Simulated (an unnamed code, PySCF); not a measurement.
The pair A = HF (SMILES F) (first 2 atoms), B = HF (SMILES F); geometry from B3LYP-D3(BJ)/def2-TZVP.
(charge 0, multiplicity 1):
```xyz
4

F     -0.084     0.717    -0.149
H     -0.048     0.551     0.767
F      0.356    -0.066     2.415
H      1.031    -0.703     2.412
```

Cores are frozen in the correlated methods. CBS(a, b) extrapolates the correlation energy as X⁻³ and adds the Hartree–Fock energy of set b.

Programs: unnamed code; PySCF for the dispersion terms. Values without a source in brackets are computed.

The monomers are drawn apart, rigid, along the line of their centres of mass. Counterpoise-corrected interaction energies (kcal/mol):

```csv
level,R = 3.408 Å,R = 4.130 Å
PBE/def2-TZVPPD,-2.6666,-1.2506
PBE-D3(BJ)/def2-TZVPPD,-2.8197,-1.3256
wB97M-V/def2-TZVPPD,-2.6575,-1.2793
"CCSD(T)/CBS(aug-cc-pVTZ, aug-cc-pVQZ)",-2.6880,-1.2899
```

### Question
R is the distance of the centres of mass. Find the local exponent m of E ∝ R⁻ᵐ between the two points.

### Answer

m = ln(E₁/E₂)/ln(R₂/R₁): PBE/def2-TZVPPD 3.9; PBE-D3(BJ)/def2-TZVPPD 3.9; wB97M-V/def2-TZVPPD 3.8; CCSD(T)/CBS(aug-cc-pVTZ, aug-cc-pVQZ) 3.8. For scale, two fixed dipoles give m = 3, dipole and quadrupole 4, quadrupoles 5, and dispersion or dipole-induced dipole 6 at long range; at these distances several terms mix, and what is left of overlap and damping shifts m, so it need not match one of them.
